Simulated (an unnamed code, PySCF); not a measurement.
Reaction (SMILES): C1=CCSC1 + 4 C (CH4) + S (H2S) -> C=C (C2H4) + 2 CC (C2H6) + 2 CS (CH4S) [methanethiol]
Each molecule is optimised on its own at B3LYP-D3(BJ)/def2-TZVP (unnamed code), one conformer each, not searched for the lowest. Frequencies are from the unnamed code or PySCF.

Wanted: bond separation energy (enthalpy at 298 K, with B3LYP-D3(BJ) rigid-rotor harmonic-oscillator terms), in kcal/mol. Valence correlation only, unless marked. Spin-orbit coupling is left out. Non-relativistic. CBS marks a two-point X^-3 extrapolation of the correlation energy; Hartree-Fock from the larger set. [CCSD(T)-MP2]/basis is that difference in the basis named.

From measured enthalpies of formation at 298 K: 16.9 kcal/mol (C1=CCSC1 20.8, CRC Handbook; C (CH4) -17.8, ATcT 1.112; C=C (C2H4) 12.6, ATcT 1.112; CC (C2H6) -20.0, ATcT 1.112; CS (CH4S) -5.5, G2/97 table; S (H2S) -4.9, G2/97 table). It holds spin-orbit effects, and any other conformers, which the calculations lack, and core correlation, which the frozen-core levels lack. This is an older compilation, not checked against later work.

```
level                                                                 program  bond separation energy (kcal/mol)  error against measurement
-------------------------------------------------------------  --------------  ---------------------------------  -------------------------
HF/6-31G                                                              unnamed                               15.0                       -1.9
HF/6-31G*                                                             unnamed                               12.5                       -4.4
HF/aug-cc-pV(T+d)Z                                                    unnamed                               12.4                       -4.5
HF/cc-pV(T+d)Z                                                        unnamed                               12.6                       -4.3
PBE-D4/def2-TZVPD                                             unnamed + dftd4                               17.7                        0.8
BLYP-D4/def2-TZVPD                                            unnamed + dftd4                               17.5                        0.6
revPBE-D3(BJ)/def2-TZVPD                                      unnamed + dftd3                               17.6                        0.7
PBE0/def2-TZVPD                                                       unnamed                               16.0                       -0.9
TPSSh/def2-TZVPD                                                        PySCF                               16.0                       -0.9
wB97X/def2-TZVPD                                                      unnamed                               14.0                       -2.9
B2GP-PLYP-D4/def2-TZVPD                                       unnamed + dftd4                               17.2                        0.3
B2GP-PLYP/def2-TZVPD                                                  unnamed                               16.8                       -0.1
RPA@PBE/cc-pV(T+d)Z                                                   unnamed                               15.9                       -1.0
MP2/6-31G*                                                            unnamed                               20.2                        3.3
RI-MP2/aug-cc-pV(T+d)Z                                                unnamed                               19.8                        2.9
SCS-MP2/cc-pV(T+d)Z                                                   unnamed                               17.6                        0.7
CCSD/6-31G                                                            unnamed                               18.1                        1.2
CCSD/6-31G*                                                           unnamed                               16.7                       -0.2
CCSD(T)/cc-pwCVTZ                                                     unnamed                               17.2                        0.3
CCSD(T) with core electrons (1s frozen past Ne)/cc-pwCVTZ             unnamed                               17.3                        0.4
RI-MP2/CBS(cc-pV(T+d)Z,cc-pV(Q+d)Z)+[CCSD(T)-MP2]/cc-pV(T+d)Z         unnamed                               17.3                        0.4
```
